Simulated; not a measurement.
Born–Oppenheimer molecular dynamics of CH₆Al (8 atoms, charge 0, multiplicity 2). It starts at the highest image of a converged band, a first-order saddle point between two minima.

All numbers below come from UHF/def2-SVP.

| Property | Result |
| --- | --- |
| ensemble | NVE (velocity Verlet) |
| time step | 0.5 fs |
| steps asked | 200 |
| starting velocities drawn for | 300 K |
| seed | 6916 |

Frames 2.5 fs apart, positions in Å.

Velocities at 5 fs (Å/ps):

```
Al -2.59 -1.64 -1.17
H 17.45 7.47 9.68
H -9.34 6.54 -9.33
C 2.52 1.55 1.16
H 16.90 3.19 -17.59
H 5.27 -13.19 8.74
H 7.71 13.43 5.82
H 1.33 7.97 20.33
```

```xyz
8
Properties=species:S:1:pos:R:3 time_fs=5 energy_less_start_eV=0.091 T=183
Al -0.024 0.087 0.001
H 0.156 -0.121 1.834
H 1.289 0.488 -0.792
C -1.682 -0.003 -0.972
H -2.482 -0.587 -0.486
H -2.076 1.007 -1.186
H -1.551 -0.472 -1.958
H 0.049 -0.287 2.975
8
Properties=species:S:1:pos:R:3 time_fs=7.5 energy_less_start_eV=0.168 T=85
Al -0.029 0.083 -0.001
H 0.189 -0.105 1.848
H 1.268 0.503 -0.815
C -1.678 0.000 -0.970
H -2.446 -0.577 -0.522
H -2.065 0.979 -1.161
H -1.525 -0.439 -1.947
H 0.056 -0.265 3.015
8
Properties=species:S:1:pos:R:3 time_fs=10 energy_less_start_eV=0.137 T=124
Al -0.032 0.080 -0.001
H 0.197 -0.096 1.831
H 1.249 0.515 -0.835
C -1.673 0.001 -0.971
H -2.457 -0.593 -0.522
H -2.071 0.998 -1.136
H -1.484 -0.413 -1.961
H 0.070 -0.237 3.035
8
Properties=species:S:1:pos:R:3 time_fs=12.5 energy_less_start_eV=0.099 T=173
Al -0.033 0.077 0.003
H 0.182 -0.090 1.770
H 1.234 0.522 -0.851
C -1.672 0.000 -0.974
H -2.487 -0.616 -0.509
H -2.083 1.036 -1.111
H -1.439 -0.392 -1.985
H 0.091 -0.207 3.042
8
Properties=species:S:1:pos:R:3 time_fs=15 energy_less_start_eV=-0.081 T=404
Al -0.031 0.075 0.008
H 0.149 -0.086 1.643
H 1.222 0.524 -0.859
C -1.678 -0.001 -0.978
H -2.483 -0.613 -0.525
H -2.077 1.034 -1.082
H -1.411 -0.362 -1.988
H 0.114 -0.176 3.060
8
Properties=species:S:1:pos:R:3 time_fs=17.5 energy_less_start_eV=-0.077 T=399
Al -0.027 0.074 0.015
H 0.109 -0.087 1.472
H 1.217 0.519 -0.860
C -1.688 -0.002 -0.983
H -2.460 -0.601 -0.563
H -2.061 1.004 -1.057
H -1.408 -0.329 -1.976
H 0.138 -0.148 3.111
8
Properties=species:S:1:pos:R:3 time_fs=20 energy_less_start_eV=0.054 T=233
Al -0.023 0.075 0.018
H 0.080 -0.108 1.396
H 1.223 0.510 -0.857
C -1.694 -0.003 -0.987
H -2.478 -0.624 -0.593
H -2.060 1.010 -1.041
H -1.423 -0.306 -1.988
H 0.162 -0.120 3.196
8
Properties=species:S:1:pos:R:3 time_fs=22.5 energy_less_start_eV=-0.263 T=637
Al -0.019 0.077 0.012
H 0.069 -0.159 1.506
H 1.239 0.500 -0.849
C -1.698 -0.005 -0.990
H -2.519 -0.668 -0.615
H -2.078 1.046 -1.034
H -1.451 -0.292 -2.026
H 0.188 -0.094 3.311
8
Properties=species:S:1:pos:R:3 time_fs=25 energy_less_start_eV=-0.235 T=603
Al -0.016 0.079 0.004
H 0.066 -0.223 1.669
H 1.264 0.490 -0.835
C -1.704 -0.006 -0.993
H -2.526 -0.679 -0.651
H -2.095 1.047 -1.028
H -1.493 -0.274 -2.052
H 0.215 -0.067 3.450
8
Properties=species:S:1:pos:R:3 time_fs=27.5 energy_less_start_eV=-0.120 T=456
Al -0.013 0.080 -0.002
H 0.063 -0.273 1.751
H 1.292 0.480 -0.811
C -1.713 -0.007 -1.000
H -2.500 -0.660 -0.686
H -2.109 1.006 -1.020
H -1.540 -0.247 -2.051
H 0.244 -0.039 3.610
8
Properties=species:S:1:pos:R:3 time_fs=30 energy_less_start_eV=-0.218 T=583
Al -0.010 0.080 -0.005
H 0.058 -0.297 1.708
H 1.319 0.472 -0.776
C -1.719 -0.006 -1.008
H -2.499 -0.663 -0.687
H -2.138 0.983 -1.006
H -1.573 -0.222 -2.055
H 0.275 -0.011 3.785
8
Properties=species:S:1:pos:R:3 time_fs=32.5 energy_less_start_eV=-0.451 T=880
Al -0.007 0.078 -0.005
H 0.050 -0.297 1.559
H 1.343 0.466 -0.734
C -1.722 -0.005 -1.017
H -2.519 -0.696 -0.653
H -2.186 1.002 -0.985
H -1.587 -0.206 -2.088
H 0.306 0.018 3.972
```

Of the whole run (100 fs, mean temperature of the second half 716 K): The conserved energy stayed within 0.27 meV per atom of its start (net change -0.036 meV per atom), so the integration is sound. The kinetic energy rose, since the run started high on the potential surface and went downhill. It ends in pieces (CH5Al + H), so much of that is their flight and rotation, not heat. A run of 0.1 ps of so small a system gives no equilibrium averages.

Time of the run: 90 s on 1 thread of Arm Neoverse V2, on a shared host, peak memory 0.11 GiB.
